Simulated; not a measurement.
**C2H6OS: energies up the ladder**

An exercise on one series of results from a longer session: the logs are not shown, and one member is left open.

Program: an electronic-structure code. Level of theory: the levels named in each step. These are calculated values, not measurements.

### The starting structure

Bond lengths: O1–C2 1.399 Å, C2–C3 1.525 Å, C3–S4 1.830 Å, O1–H5 0.967 Å, C2–H6 1.102 Å, C2–H7 1.093 Å, C3–H8 1.089 Å, C3–H9 1.089 Å, S4–H10 1.333 Å. Angles: O1–C2–C3 112.6°, O1–C2–H6 110.8°, O1–C2–H7 106.2°, C3–C2–H6 109.5°, C3–C2–H7 109.2°, H6–C2–H7 108.4°, C2–O1–H5 108.2°, C2–C3–S4 111.4°, C2–C3–H8 111.5°, C2–C3–H9 110.3°, S4–C3–H8 108.7°, S4–C3–H9 105.0°, H8–C3–H9 109.8°, C3–S4–H10 96.1°.

Coordinates:

```xyz
10

O    -1.3581   -1.3187   -0.0055
C    -0.3590   -0.9773   -0.9231
C     0.0353    0.4940   -0.8402
S     0.7853    0.8950    0.7804
H    -1.0846   -1.0065    0.8684
H     0.5348   -1.6063   -0.7802
H    -0.7709   -1.1845   -1.9145
H     0.7394    0.7626   -1.6260
H    -0.8490    1.1270   -0.9053
H     1.8643    0.1272    0.6311
```

The first run:

input.yaml reads:

```yaml
crystal:
  periodic: [false, false, false]
  atoms:
    - { symbol: O, position_ang: [-1.32613814, -1.31892083, 0.03695634] }
    - { symbol: C, position_ang: [-0.37558424, -0.97571962, -0.9335135] }
    - { symbol: C, position_ang: [0.04914568, 0.47754292, -0.84227868] }
    - { symbol: S, position_ang: [0.71799631, 0.90322686, 0.78915346] }
    - { symbol: H, position_ang: [-0.98325451, -1.00856699, 0.88284072] }
    - { symbol: H, position_ang: [0.51404017, -1.61939985, -0.869623] }
    - { symbol: H, position_ang: [-0.83896104, -1.15460378, -1.90750946] }
    - { symbol: H, position_ang: [0.7724842, 0.73101643, -1.61824428] }
    - { symbol: H, position_ang: [-0.81843231, 1.12945713, -0.96150625] }
    - { symbol: H, position_ang: [1.82611385, 0.14849774, 0.70874464] }
basis:
  gaussian: { orbitals: def2-TZVPP }
hamiltonian:
  xc: pbe0
  dispersion: d4
phonons: {}
```

Command:

```sh
$ dft run input.yaml --threads 4 --pin off --max-ram 10240MiB --backend cpu --events-out ev --progress --plain --runs-dir out
```

Steps of the session up to this table: Frequencies, PBE0-D4/def2-TZVPP; Single point, PBE-D4/def2-TZVPP; Single point, r2SCAN-D4/def2-TZVPP; Single point, B3LYP-D4/def2-TZVPP; Single point, wB97M-V/def2-TZVPP; Single point, B2PLYP/def2-TZVPP; Single point, LDA/def2-TZVPP; Single point, PBE0-D4/def2-SVP; Single point, PBE-D4/def2-SVP; Single point, CCSD(T)/def2-TZVPP; Single point, MP2/def2-QZVPP; The cation of multiplicity 2 at the same geometry, PBE0-D4/def2-TZVPP; The cation of multiplicity 2 at the same geometry, PBE-D4/def2-TZVPP; The cation of multiplicity 2 at the same geometry, r2SCAN-D4/def2-TZVPP; The cation of multiplicity 2 at the same geometry, B3LYP-D4/def2-TZVPP; The cation of multiplicity 2 at the same geometry, wB97M-V/def2-TZVPP; The cation of multiplicity 2 at the same geometry, B2PLYP/def2-TZVPP; The cation of multiplicity 2 at the same geometry, CCSD(T)/def2-TZVPP; The cation of multiplicity 2 at the same geometry, MP2/def2-QZVPP.

One table of the session follows, with a row left open; its other results are not shown here.

It belongs to the step «Vertical ionisation energy». 

```
               level  vertical ionisation energy (eV)
   PBE-D4/def2-TZVPP                            9.158
r2SCAN-D4/def2-TZVPP                            9.294
 B3LYP-D4/def2-TZVPP                            9.538
  wB97M-V/def2-TZVPP                            9.707
   B2PLYP/def2-TZVPP                            9.623
  CCSD(T)/def2-TZVPP                                ?
      MP2/def2-QZVPP                            9.872
         CCSD(T)/CBS                            9.855
```

**Question.** Estimate the row for CCSD(T)/def2-TZVPP.

As computed: vertical ionisation energy (eV): 9.671. In the column «vertical ionisation energy (eV)» it lies between B2PLYP/def2-TZVPP (9.623) and wB97M-V/def2-TZVPP (9.707).

Cost: 21 of the runs behind this (inputs of 10 atoms) took 1.4 s to 6.7 min of wall time each (median 12 s), on 4 threads of Intel Xeon at 2.5 GHz (Skylake/Cascade Lake) or Intel Xeon at 2.7 GHz. Among them: PBE-D4/def2-SVP single point, 1.4 s; LDA/def2-TZVPP single point, 2.2 s; B3LYP-D4/def2-TZVPP single point, 4.2 s; wB97M-V/def2-TZVPP single point, 9 s; MP2/def2-QZVPP single point, 31 s; PBE0-D4/def2-TZVPP vibrational analysis, 2.7 min. This isn't a like-for-like benchmark. The hosts were shared, so the times are rough. The program was a development build.
